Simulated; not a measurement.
Reaction (isomerisation): `CC1(F)C=C1` → `C#CC(C)F`

Gas-phase electronic energies from the program, PBE0-D4/def2-TZVP geometries. CCSD(T)/CBS is the MP2 limit (def2-TZVPP, def2-QZVPP) plus CCSD(T) − MP2 in def2-TZVPP, frozen cores. Functionals use def2-TZVPP.

`CC1(F)C=C1`:

Z-matrix (Å, degrees):
```
C
C 1 1.498
H 1 1.090 2 110.4
H 1 1.092 2 110.4 3 -120.3
H 1 1.092 2 110.4 3 120.3
F 2 1.398 1 108.4 3 180.0
C 2 1.462 1 126.8 3 33.7
C 2 1.462 1 126.8 3 -33.8
H 7 1.078 2 147.4 1 70.4
H 8 1.078 2 147.4 1 -70.4
```

`C#CC(C)F`:

Cartesian coordinates in Å:
```
C 1.804 0.803 -1.162
C 0.864 0.174 -0.763
C -0.266 -0.587 -0.245
C -0.852 0.021 1.009
F -1.257 -0.663 -1.215
H 2.634 1.361 -1.526
H 0.059 -1.617 -0.053
H -1.697 -0.581 1.348
H -0.098 0.052 1.798
H -1.191 1.038 0.809
```

```
         level  ΔE (kJ/mol)
       PBE0-D4        -20.5
  CAM-B3LYP-D4        -39.4
       r2SCAN0        -24.7
MP2/def2-TZVPP        -46.5
```

(1) What does CCSD(T)/CBS give? (Best estimate.)

Largest T1 diagnostic among the species: 0.011.

Answers

(1) The program gave: -45.1 kJ/mol. The listed levels differ from it by 24.6, 5.7, 20.4, -1.4 kJ/mol.

From BLYP to BHLYP (50 % exact exchange), in def2-TZVPP and without D4, ΔE moves by +3.9 kJ/mol. In def2-TZVPP, CCSD(T) changes the Hartree–Fock value by +12.1 kJ/mol (the triples alone add +1.2 kJ/mol) and MP2 changes it by +13.8 kJ/mol.

CCSD(T)/CBS has its own doubt, a few kJ/mol and more with outer-core shells, so smaller differences from it don't rank the levels.

Wall-clock times of runs on species here (10 atoms): PBE0-D4/def2-TZVPP single point (2 runs), 3.9 to 4 s each; B3LYP-D4/def2-TZVPP single point (2 runs), 7 s each; PBE0-D4/def2-TZVP relaxation (2 runs), 30 to 40 s each; PBE0-D4/def2-TZVP vibrational analysis (2 runs), 3.2 to 3.4 min each. They ran on 2 threads of Arm Neoverse V1. The hosts were shared, and the program was a development build.
